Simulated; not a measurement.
Job for the program: U-wB97X-V/cc-pV(T+d)Z on SiO, a point of a bond scan (R = 3.026 Å). Files ending in .json are basis or fitting sets from the Basis Set Exchange.

Input:
```yaml
crystal:
  periodic: [false, false, false]
  atoms:
    - {symbol: Si, position_ang: [-0.00000000, -0.00000000, -0.55023826]}
    - {symbol: O, position_ang: [0.00000000, 0.00000000, 2.47607218]}
basis:
  gaussian:
    orbitals: cc-pV_T+d_Z.json
hamiltonian:
  xc: {name: wB97X-V}
magnetization: {spin_polarized: true, initial_magnetization: 0}
```

Output:

```
WARN dft: RAYON_NUM_THREADS=1 ignored (pool sized by the plan → 1); use --threads N
Functional definition: wB97X-V
integrals: 0.02 GiB planned
484 factors; their error is unknown
integrals: 0.05 GiB planned
79 factors; integrals over basis functions are off by at most 1.4e-4 eV
mean field: 0.23 GiB planned
mean field evaluation 1: about -9888.1513 eV, gradient 6.1e1 eV
mean field evaluation 2: about -9683.6457 eV, gradient 1.3e2 eV
mean field evaluation 4: about -9813.6791 eV, gradient 1.3e2 eV
mean field evaluation 8: about -9902.5607 eV, gradient 3.1e1 eV
mean field evaluation 16: about -9913.4920 eV, gradient 3.3e-4 eV
mean field evaluation 32: about -9915.0706 eV, gradient 1.1e0 eV
mean field evaluation 64: about -9916.0096 eV, gradient 8.9e-3 eV
mean field evaluation 96: about -9915.6255 eV, gradient 4.0e0 eV
mean field -9916.00963561 eV, -364.4066327961 hartree, gradient 1.9e-6 eV, S^2 1.653657; 9 other end points of the search recorded, 0 dependent functions left out
reference -9916.00963623 eV, -364.4066328188 hartree; 11, 11 occupied and 58, 58 virtual orbitals, 484 factors
Total energy: -9916.00963623 eV, -364.4066328188 hartree
```

The calculation finished and met its thresholds. Its determinant has ⟨S²⟩ = 1.65, a mixture of spin states.

Cost: very roughly 10 core-seconds.
